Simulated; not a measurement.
in.yaml

```yaml
crystal:
  periodic: [false, false, false]
  atoms:
    - {symbol: Ge, position_ang: [0.002374, -0.401937, 2.258630]}
    - {symbol: N, position_ang: [0.001247, -0.286259, 0.577356]}
    - {symbol: Ge, position_ang: [0.049496, -0.413516, -1.276056]}
    - {symbol: H, position_ang: [-0.053117, 1.101712, -1.559929]}
basis:
  gaussian: {orbitals: STO-3G}
magnetization: {spin_polarized: true, initial_magnetization: 0}
correlation: {method: bccd_t, electrons: valence}
accuracy: high
```

```sh
$ dft run in.yaml --threads 1 --pin off --events-out ev --progress --plain --max-ram 2393MiB
```

(1) Roughly how long does this take on 1 thread of Intel Xeon, shared host, and how much host memory?

```
582 factors; integrals over basis functions are off by at most 3.4e-9 eV
mean field evaluation 1: about -113135.6009 eV, gradient 1.9e1 eV
mean field evaluation 2: about -113135.6678 eV, gradient 1.9e1 eV
mean field evaluation 4: about -113138.4548 eV, gradient 1.7e0 eV
mean field evaluation 8: about -113138.4872 eV, gradient 2.0e-2 eV
mean field evaluation 16: about -113138.4788 eV, gradient 3.1e-1 eV
mean field evaluation 32: about -113138.8652 eV, gradient 1.6e-8 eV
mean field evaluation 64: about -113138.4872 eV, gradient 4.7e-3 eV
mean field evaluation 96: about -113138.8651 eV, gradient 4.8e-1 eV
mean field evaluation 128: about -113135.5952 eV, gradient 7.1e-2 eV
mean field evaluation 160: about -113137.1048 eV, gradient 2.2e-2 eV
...
cycle  27  -4.65069646 eV  change   -2.7e-7 eV  update   9.2e-8
cycle  28  -4.65069470 eV  change    1.8e-6 eV  update   2.6e-7
cycle  29  -4.65069502 eV  change   -3.1e-7 eV  update   1.4e-7
cycle  30  -4.65069490 eV  change    1.2e-7 eV  update   7.1e-8
cycle  31  -4.65069488 eV  change    1.9e-8 eV  update   4.0e-8
cycle  32  -4.65069489 eV  change   -1.3e-8 eV  update   2.0e-8
cycle  33  -4.65069491 eV  change   -2.1e-8 eV  update   1.3e-8
cycle  34  -4.65069492 eV  change   -6.8e-9 eV  update   6.7e-9
cycle  35  -4.65069492 eV  change   -1.5e-9 eV  update   3.9e-9
cycle  36  -4.65069492 eV  change   -3.3e-9 eV  update   2.5e-9
perturbative correction -0.39206612 eV, -0.0144081642 hartree
Total energy: -113143.90798836 eV, -4157.9619268768 hartree
```

Results:

(1) 53 s wall and 0.14 GiB.
